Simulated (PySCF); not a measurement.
From results back to the method.

Compound: C3H5F.
SMILES: `FC1CC1`

The closed-shell ground state was solved 4 times with PySCF (density fitting, gas phase), always in the pcSseg-2 basis (214 functions), with these functionals: B97-2, KT3, PBE0 and wB97X-D. Isolated species at its PBE0-D3(BJ)/def2-TZVP geometry, gas phase.

```json
{"row": "P", "total energy (Eh)": "-216.9788", "HOMO (eV)": "-8.24", "LUMO (eV)": "0.81", "dipole (D)": "1.76"}
{"row": "Q", "total energy (Eh)": "-217.1509", "HOMO (eV)": "-10.14", "LUMO (eV)": "2.50", "dipole (D)": "1.78"}
{"row": "R", "total energy (Eh)": "-217.1471", "HOMO (eV)": "-7.96", "LUMO (eV)": "0.83", "dipole (D)": "1.75"}
{"row": "S", "total energy (Eh)": "-220.3051", "HOMO (eV)": "-6.86", "LUMO (eV)": "-0.09", "dipole (D)": "1.66"}
```

Task: Which functional belongs to which row?

Result: P = PBE0, Q = wB97X-D, R = B97-2, S = KT3. By rising HOMO–LUMO gap: KT3 (GGA) 6.77 eV; B97-2 (global hybrid, 21 % exact exchange) 8.79 eV; PBE0 (global hybrid, 25 % exact exchange) 9.05 eV; wB97X-D (range-separated hybrid) 12.64 eV. Total energies of different functionals aren't bounds to one another; each is stationary for its own functional.

The pairwise dispersion term of wB97X-D wasn't added to the energies; at a given geometry it leaves orbitals and properties as they are.

Wall-clock times with 9 atoms in the input: B97-2/pcSseg-2 NMR shielding, 14 s; wB97X-D/pcSseg-2 NMR shielding, 17 s; PBE0/pcSseg-2 NMR shielding, 18 s; KT3/pcSseg-2 NMR shielding, 20 s. They ran on one thread of Arm Neoverse V1. Each time covers all that its run computed. The hosts were shared with other jobs, which can slow a run.
